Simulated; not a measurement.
Coupled-cluster diagnostics for C₆.

Geometry of the singlet (PBE0-D4/def2-SVP):

```
atom    x (Å)    y (Å)    z (Å)
  C1  -1.1361  -0.7805  -1.1273
  C2  -0.1635   0.7744   0.6748
  C3   1.0086  -0.1938   0.1638
  C4   0.1635  -0.7744  -0.6748
  C5  -1.0086   0.1939  -0.1638
  C6   1.1361   0.7804   1.1274
```

Correlated methods freeze 6 core orbitals. Another isomer (singlet) lies 1.69 eV lower at PBE0-D4/def2-TZVP; other spin states weren't run for this one.

Estimate the CCSD(T) correlation energy, the shares of MP2 and (T), T1 and the reference's ⟨S²⟩ for: charge 0, singlet, own geometry in def2-TZVPP; and the rough time on 2 threads of Arm Neoverse V1 on a shared host.


```csv
state,basis,correlation (eV),MP2 share (%),(T) share (%),T1,⟨S²⟩ (pure),wall time,remarks
"charge 0, singlet, own geometry",def2-TZVPP,-25.684,94.8,7.1,0.026,0.00 (0.00),66 s,"large T1, restricted SCF unstable"
```
Customary marks for T1 are 0.02 (closed shells), 0.045 (open shells) and about 0.05 (3d metals). T1 exceeds 0.02 in 1 of 1 rows and 0.045 in 0; the higher it lies, the less the single-reference result can be trusted.
